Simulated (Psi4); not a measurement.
# S2F2 (Difluorodisulfane) at B3LYP/6-31G(d) (Cartesian functions)

Aim: the vertical ionisation energy of S2F2 (Difluorodisulfane) at B3LYP/6-31G* (Cartesian functions), from 2 runs. 

The results are computed with Psi4 1.11.

### Step 1. The system as given

S2F2 has 4 atoms, charge 0, and is taken as a singlet. As SMILES, `FSSF`. The shape is that of a PBE0-D4/def2-TZVP optimisation.

Bond lengths: F1–S2 1.631 Å, S2–S3 1.890 Å, S3–F4 1.631 Å. Angles: F1–S2–S3 108.6°, S2–S3–F4 108.6°.

### Step 2. A single-point energy at B3LYP/6-31G(d) (Cartesian functions)

File f2s2.dat:

```
memory 1.6 GB

molecule system {
  0 1
  F     -1.783750    -0.199930    -0.621590
  S     -0.467670     0.764150    -0.632370
  S      1.044990    -0.276390    -0.184720
  F      1.206410    -0.287820     1.438680
  symmetry c1
  no_reorient
  no_com
}

set puream false
set e_convergence 1e-09
set d_convergence 1e-08
set scf_type pk
set dft_radial_points 99
set dft_spherical_points 590

result, w = energy("b3lyp/6-31G*", return_wfn=True)
```

Command:

```console
psi4 -n 1 f2s2.dat f2s2.out
```

f2s2.out:

```text
[...]
  Running in c1 symmetry.
[...]
  Nuclear repulsion =  230.128319113788450
[...]
  Multiplicity = 1
[...]
  Nalpha       = 25
  Nbeta        = 25
[...]
    Number of basis functions: 68
[...]
   @RKS iter   1:  -995.94379002232836   -8.29159e-03   6.07501e-03 ADIIS/DIIS
[...]
   @RKS iter  11:  -995.99926952376450   -5.68434e-12   5.38365e-09 DIIS
[...]
    Orbital Energies [Eh]
    ---------------------
    Doubly Occupied:
       1A    -88.989164     2A    -88.989148     3A    -24.713369
       4A    -24.713367     5A     -8.045351     6A     -8.045208
       7A     -6.012416     8A     -6.012167     9A     -6.006255
      10A     -6.005744    11A     -5.999005    12A     -5.999002
      13A     -1.212357    14A     -1.207571    15A     -0.862158
      16A     -0.668493    17A     -0.543052    18A     -0.488563
      19A     -0.480752    20A     -0.449805    21A     -0.448560
      22A     -0.426172    23A     -0.352903    24A     -0.298653
      25A     -0.290804
[...]
  @RKS Final Energy:  -995.99926952376450
   => Energetics <=
    Nuclear Repulsion Energy =            230.1283191137884501
    One-Electron Energy =               -1836.1493887083370282
    Two-Electron Energy =                 668.3705969571389005
    DFT Exchange-Correlation Energy =     -58.3487968863547763
    Empirical Dispersion Energy =           0.0000000000000000
    VV10 Nonlocal Energy =                  0.0000000000000000
    Total Energy =                       -995.9992695237644966
[...]
 Multipole Moments:
 ------------------------------------------------------------------------------------
     Multipole            Electronic (a.u.)      Nuclear  (a.u.)        Total (a.u.)
 ------------------------------------------------------------------------------------
 L = 1.  Multiply by 2.5417464519 to convert [e a0] to [Debye]
 Dipole X            :         -7.3530102            7.6364967            0.2834864
 Dipole Y            :         -6.2128058            6.4522998            0.2394940
 Dipole Z            :         10.4073371          -10.8085342           -0.4011971
 Magnitude           :                                                    0.5465172
[...]
```

Run time: 9.6 s. Hardware: 1 thread of Intel Xeon Platinum 8259CL at 2.50GHz (Skylake/Cascade Lake), shared host; peak memory 0.59 GiB.

### Step 3. The doublet cation: energy and gradient at UB3LYP/6-31G(d) (Cartesian functions)

File calc.py:

```python
import psi4

psi4.set_memory('1600 MB')
psi4.set_num_threads(1)
psi4.core.set_output_file('run.log', False)

m = psi4.geometry("""
1 2
F     -1.783750    -0.199930    -0.621590
S     -0.467670     0.764150    -0.632370
S      1.044990    -0.276390    -0.184720
F      1.206410    -0.287820     1.438680
symmetry c1
""")

psi4.set_options({
    'basis': '6-31G*',
    'reference': 'uks',
    'puream': False,
    'e_convergence': 1e-09,
    'd_convergence': 1e-08,
    'scf_type': 'pk',
    'dft_radial_points': 99,
    'dft_spherical_points': 590,
    'maxiter': 100,
})

result, w = psi4.gradient("b3lyp", molecule=m, return_wfn=True)
psi4.oeprop(w, "MAYER_INDICES", "LOWDIN_CHARGES", "DIPOLE")
print('gradient / Eh bohr^-1')
print(result.np.round(6))
print(f'energy = {w.energy():.10f} Eh')
for k, v in sorted(psi4.core.scalar_variables().items()):
    print(f'{k:45s} {v:18.10f}')
```

Command:

```console
python calc.py
```

run.log:

```text
[...]
  Running in c1 symmetry.
[...]
  Nuclear repulsion =  230.128319113788450
[...]
  Multiplicity = 2
[...]
  Nalpha       = 25
  Nbeta        = 24
[...]
    Number of basis functions: 68
[...]
   @UKS iter   1:  -995.55135545562337    3.84143e-01   5.60749e-03 DIIS/ADIIS
[...]
   @UKS iter  14:  -995.60854557172763   -1.75078e-11   7.20710e-09 DIIS
[...]
   @S^2 Observed:                7.625769368E-01
[...]
    Orbital Energies [Eh]
    ---------------------
    Alpha Occupied:
       1A    -89.293454     2A    -89.293438     3A    -25.001669
       4A    -25.001666     5A     -8.346915     6A     -8.346769
       7A     -6.312654     8A     -6.312288     9A     -6.306870
      10A     -6.306649    11A     -6.304612    12A     -6.304435
      13A     -1.489526    14A     -1.484116    15A     -1.156831
      16A     -0.950495    17A     -0.819828    18A     -0.763650
      19A     -0.752604    20A     -0.726882    21A     -0.720694
      22A     -0.696219    23A     -0.625466    24A     -0.586337
      25A     -0.578667
    Alpha Virtual:
[...]
  @UKS Final Energy:  -995.60854557172763
   => Energetics <=
    Nuclear Repulsion Energy =            230.1283191137884501
    One-Electron Energy =               -1821.9533047127092686
    Two-Electron Energy =                 654.2368984238667053
    DFT Exchange-Correlation Energy =     -58.0204583966734972
    Empirical Dispersion Energy =           0.0000000000000000
    VV10 Nonlocal Energy =                  0.0000000000000000
    Total Energy =                       -995.6085455717276318
[...]
  -Total Gradient:
     Atom            X                  Y                   Z
    ------   -----------------  -----------------  -----------------
       1       -0.008215011429    -0.010725725864    -0.015821575627
       2        0.051092869272    -0.013178428543     0.031834928580
       3       -0.053834821872     0.010861283385    -0.027950984461
       4        0.010967225768     0.013051535740     0.011923113889
[...]
 Multipole Moments:
 ------------------------------------------------------------------------------------
     Multipole            Electronic (a.u.)      Nuclear  (a.u.)        Total (a.u.)
 ------------------------------------------------------------------------------------
 L = 1.  Multiply by 2.5417464519 to convert [e a0] to [Debye]
 Dipole X            :         -0.3108065            0.6946095            0.3838030
 Dipole Y            :         -0.2625896            0.5868381            0.3242485
 Dipole Z            :          0.4398936           -0.9830746           -0.5431810
 Magnitude           :                                                    0.7399240
[...]
```

Standard output:

```text
gradient / Eh bohr^-1
[[-0.008215 -0.010726 -0.015822]
 [ 0.051093 -0.013178  0.031835]
 [-0.053835  0.010861 -0.027951]
 [ 0.010967  0.013052  0.011923]]
energy = -995.6085455717 Eh
CURRENT ENERGY                                   -995.6085455717
CURRENT REFERENCE ENERGY                         -995.6085455717
DD SOLVATION ENERGY                                 0.0000000000
DFT FUNCTIONAL TOTAL ENERGY                      -995.6085455717
DFT TOTAL ENERGY                                 -995.6085455717
DFT VV10 ENERGY                                     0.0000000000
DFT XC ENERGY                                     -58.0204583967
GRID ELECTRONS ALPHA                               25.0000009197
GRID ELECTRONS BETA                                24.0000009971
GRID ELECTRONS TOTAL                               49.0000019168
NUCLEAR REPULSION ENERGY                          230.1283191138
ONE-ELECTRON ENERGY                             -1821.9533047127
PCM POLARIZATION ENERGY                             0.0000000000
PE ENERGY                                           0.0000000000
SCF ITERATION ENERGY                             -995.6085455717
SCF ITERATIONS                                     14.0000000000
SCF TOTAL ENERGY                                 -995.6085455717
TWO-ELECTRON ENERGY                               654.2368984239
XC GRID RADIAL POINTS                              99.0000000000
XC GRID SPHERICAL POINTS                          590.0000000000
XC GRID TOTAL POINTS                           220068.0000000000
```

Wall time 23 s (1 thread of Intel Xeon Platinum 8259CL at 2.50GHz (Skylake/Cascade Lake), shared host); peak memory 0.59 GiB.

### Step 4. Summary of results

Level: B3LYP/6-31G* (Cartesian functions).

| quantity | value |
| --- | --- |
| singlet S2F2: total energy | -995.99927 Eh |
| singlet S2F2: dipole moment | 1.39 D |
| singlet S2F2: HOMO energy | -7.91 eV |
| singlet S2F2: LUMO energy | -1.42 eV |
| singlet S2F2: HOMO–LUMO gap | 6.50 eV |
| doublet cation: total energy | -995.60855 Eh |
| doublet cation: HOMO energy (highest over α and β) | -15.15 eV |
| doublet cation: LUMO energy (lowest over α and β) | -13.36 eV |
| doublet cation: ⟨S²⟩ | 0.763 |
| doublet cation: largest force on an atom | 3.169 eV/Å |
| vertical ionisation energy (to the doublet cation) | 10.632 eV |

What this shows: Removing an electron at fixed nuclei costs 10.63 eV (245 kcal/mol). −ε(HOMO) before ionisation, 7.91 eV, is 2.72 eV below this ionisation energy.
